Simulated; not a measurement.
Reaction: HOCl (SMILES OCl) → HOCl+ (parent SMILES OCl, doublet) + e-
Each species at its own B3LYP-D3(BJ)/def2-TZVP minimum.

Total energies in hartree. UHF or UKS for unpaired electrons; spin-orbit terms are left out. Correlated methods leave the cores frozen. No relativity.

| species | HF/cc-pV(T+d)Z | CCSD(T)/cc-pV(T+d)Z | HF/cc-pV(Q+d)Z | CCSD(T)/cc-pV(Q+d)Z | CCSDT(Q)/cc-pV(T+d)Z |
|---|---|---|---|---|---|
| 1: HOCl (SMILES OCl) | -534.92059 | -535.39768 | -534.93096 | -535.44656 | -535.39929 |
| 2: HOCl+ (parent SMILES OCl, doublet) | -534.54193 | -534.99710 | -534.55253 | -535.04061 | -534.99924 |

**Question.** Work out the adiabatic ionisation energy (0 K, harmonic B3LYP-D3(BJ) zero-point energies) in eV: take Hartree-Fock from cc-pV(Q+d)Z, extrapolate the CCSD(T) correlation energy as X^-3 (X = 3, 4), and add CCSDT(Q) - CCSD(T) in cc-pV(T+d)Z. The further terms named in the bracket sum to -0.00030 hartree. 1 hartree = 27.211 eV.

**Answer.** 
Species 1: correlation (64·(-0.51560) - 27·(-0.47709))/37 = -0.54370; step -0.00161; E1 = -534.93096 + (-0.54370) + (-0.00161) = -535.47627
Species 2: correlation (64·(-0.48808) - 27·(-0.45517))/37 = -0.51210; step -0.00214; E2 = -534.55253 + (-0.51210) + (-0.00214) = -535.06677
-1·E1 +1·E2 -0.00030 = 0.40920 hartree = 11.13 eV. Measured: 11.12 eV (CCCBDB table in ASE). The composite differs from it by +0.01 eV; core, relativistic and spin-orbit terms are not in it.
